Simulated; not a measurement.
Consider the substitution at a C–O bond: `OC(F)OCF` + NH₃ → `NC(F)OCF` + H₂O.

Gas-phase electronic energies from the program, PBE0-D4/def2-TZVP geometries. CCSD(T)/CBS is the MP2 limit (def2-TZVPP, def2-QZVPP) plus CCSD(T) − MP2 in def2-TZVPP, frozen cores. This one scheme is used for every species. DFT in def2-TZVPP. B3LYP here is the variant with VWN-RPA as its local correlation; programs differ in this. Each species was taken in one conformer, which may not be the lowest.

`OC(F)OCF`:

```xyz
10

O     1.493    0.367    0.750
C     0.306   -0.277    0.932
F    -0.098   -0.186    2.222
O    -0.737    0.296    0.205
C    -0.677    0.075   -1.154
F    -1.045   -1.216   -1.448
H     1.367    1.297    0.980
H     0.455   -1.329    0.677
H     0.334    0.223   -1.549
H    -1.397    0.750   -1.617
```

NH₃:

Z-matrix (Å, degrees):
```
N
H 1 1.013
H 1 1.013 2 107.1
H 1 1.013 2 107.1 3 -114.5
```

`NC(F)OCF`:

```xyz
11

N    -0.045    1.656    0.934
C    -0.285    0.624    0.027
F     0.063    0.963   -1.293
O     0.500   -0.454    0.399
C     0.293   -1.610   -0.323
F    -0.908   -2.185    0.024
H    -0.572    2.486    0.704
H     0.943    1.868    0.997
H    -1.347    0.370   -0.020
H     0.264   -1.420   -1.399
H     1.093   -2.297   -0.049
```

H₂O:

Cartesian coordinates in Å:
```
O 0.092 0.046 0.375
H 0.369 0.590 -0.365
H -0.461 -0.636 -0.010
```

```tsv
level	ΔE (kJ/mol)	difference from CCSD(T)/CBS
LDA (SPW92)	-6.0	2.6
PBE-D4	-5.8	2.8
r2SCAN-D4	-3.5	5.1
PBE0-D4	-5.3	3.3
CAM-B3LYP-D4	-5.1	3.5
ωB97M-V	-4.6	4.0
r2SCAN	-3.1	5.5
PBE0	-4.3	4.3
B3LYP	-4.0	4.6
r2SCANh	-3.2	5.4
LC-ωPBE	-5.7	2.9
RPA@PBE/def2-TZVPP	-3.8	4.8
CCSD/def2-SVP	0.0	8.6
CCSD/def2-TZVPP	-4.1	4.5
HF/CBS(def2)	1.3	9.9
CCSD/CBS(def2)	-8.2	0.4
CCSD(T)/CBS	-8.6	0
```

Largest T1 diagnostic among the species: 0.012.

At CCSD(T), def2-SVP lies +8.9 kJ/mol from the extrapolated value and def2-TZVPP +4.1 kJ/mol. In def2-TZVPP, CCSD(T) changes the Hartree–Fock value by −6.3 kJ/mol (the triples alone add −0.4 kJ/mol) and MP2 changes it by −9.6 kJ/mol.

CCSD(T)/CBS has its own doubt, a few kJ/mol and more with outer-core shells, so smaller differences from it don't rank the levels.

Wall-clock times of runs on species here (3 to 11 atoms): PBE0-D4/def2-TZVPP single point (4 runs), 0.2 to 2.3 s each; LC-wPBE/def2-TZVPP single point (3 runs), 0.75 to 2.3 s each; r2SCAN-D4/def2-TZVPP single point (4 runs), 0.45 to 3.6 s each; wB97M-V/def2-TZVPP single point (4 runs), 0.55 to 8.5 s each; PBE0-D4/def2-TZVP relaxation (4 runs), 0.8 to 21 s each; CCSD(T)/def2-TZVPP single point (4 runs), 0.3 s to 3.5 min each. They ran on 2 to 4 threads of various AMD EPYC, Arm Neoverse and Intel Xeon processors (where recorded). Some hosts were shared, so the times are rough. The program was a development build.
